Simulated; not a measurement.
Program: an electronic-structure code.

Input:

```yaml
crystal:
  periodic: [false, false, false]
  atoms:
    - { symbol: C, position_ang: [1.064, 0.3391, 0.6823] }
    - { symbol: "N", position_ang: [0.0754, -0.6214, 0.1709] }
    - { symbol: C, position_ang: [-0.8628, -0.1172, -0.5958] }
    - { symbol: O, position_ang: [-1.6702, -0.9422, -1.0989] }
    - { symbol: F, position_ang: [-0.8893, 1.1762, -0.8825] }
    - { symbol: H, position_ang: [1.5503, 0.8909, -0.1509] }
    - { symbol: H, position_ang: [1.7875, -0.1057, 1.3073] }
    - { symbol: H, position_ang: [0.5459, 1.1543, 1.2757] }
    - { symbol: H, position_ang: [-1.5123, -1.8203, -0.7252] }
basis:
  gaussian: { orbitals: "6-31G*" }
hamiltonian:
  xc: pbe0
  dispersion: d4
neb:
  order_check: false
  images: 5
  f_tol: 0.05
  max_iterations: 8
  initial_path: idpp
  final_atoms:
    - { symbol: C, position_ang: [1.064, 0.3391, 0.6823] }
    - { symbol: "N", position_ang: [0.0754, -0.6214, 0.1709] }
    - { symbol: C, position_ang: [-0.8628, -0.1172, -0.5958] }
    - { symbol: O, position_ang: [-0.84775, 1.13362, -0.74021] }
    - { symbol: F, position_ang: [-1.81337, -0.88551, -1.10756] }
    - { symbol: H, position_ang: [1.5503, 0.8909, -0.1509] }
    - { symbol: H, position_ang: [1.7875, -0.1057, 1.3073] }
    - { symbol: H, position_ang: [0.5459, 1.1543, 1.2757] }
```

Command:

```bash
$ dft run input.yaml --threads 1 --pin off --max-ram 2048MiB --backend cpu --events-out ev --progress --plain --runs-dir out
```

Task: What does the program answer?

Result: The input was rejected before any iteration.

```
Error: invalid value for `neb.final_atoms`: lists 8 atoms but crystal.atoms has 9 — the final endpoint must contain the same atoms in the same order
```

The PBE0-D4/6-31G* path search behind this (9 atoms in its input) lasted 0.05 s of wall time on one thread of Intel Xeon at 2.5 GHz (Skylake/Cascade Lake). The host was shared, and the program was a development build.
